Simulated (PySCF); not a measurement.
Metal–ligand bonds in Zn(OCH3)1–Y. Gas-phase values, no solvent. One relaxed conformer stands for each flexible species; it need not be the lowest. Multiplicities are imposed; where one is given, others were not computed. Strings in code marks are SMILES.

Quantity: electronic energy of homolysis of the metal–ligand bond (relaxed doublet parts, no counterpoise, zero-point or spin–orbit term), in kcal/mol.

Level 1: B3LYP-D3(BJ)/def2-TZVP // BP86-D3(BJ)/def2-SVP (PySCF)
Level 2: TPSSh-D3(BJ)/def2-TZVP // BP86-D3(BJ)/def2-SVP (PySCF)

```json
[
 {"species": "SH: [Zn(OCH3)(SH)]", "level 1": "80.3", "level 2": "83.1"},
 {"species": "Cl: [Zn(OCH3)(Cl)]", "level 1": "99.1", "level 2": "102.3"},
 {"species": "F: [Zn(OCH3)(F)]", "level 1": "117.5", "level 2": "118.4"},
 {"species": "N(CH3)2: [Zn(OCH3)(N(CH3)2)]", "level 1": "62.4", "level 2": "63.6"},
 {"species": "CH3: [Zn(OCH3)(CH3)]", "level 1": "71.9", "level 2": "72.4"},
 {"species": "OCH3: [Zn(OCH3)2]", "level 1": "77.4", "level 2": "78.8"},
 {"species": "NH2: [Zn(OCH3)(NH2)]", "level 1": "79.4", "level 2": "80.0"},
 {"species": "OH: [Zn(OCH3)(OH)]", "level 1": "93.6", "level 2": "94.6"},
 {"species": "Br: [Zn(OCH3)(Br)]", "level 1": "90.2", "level 2": "93.9"}
]
```
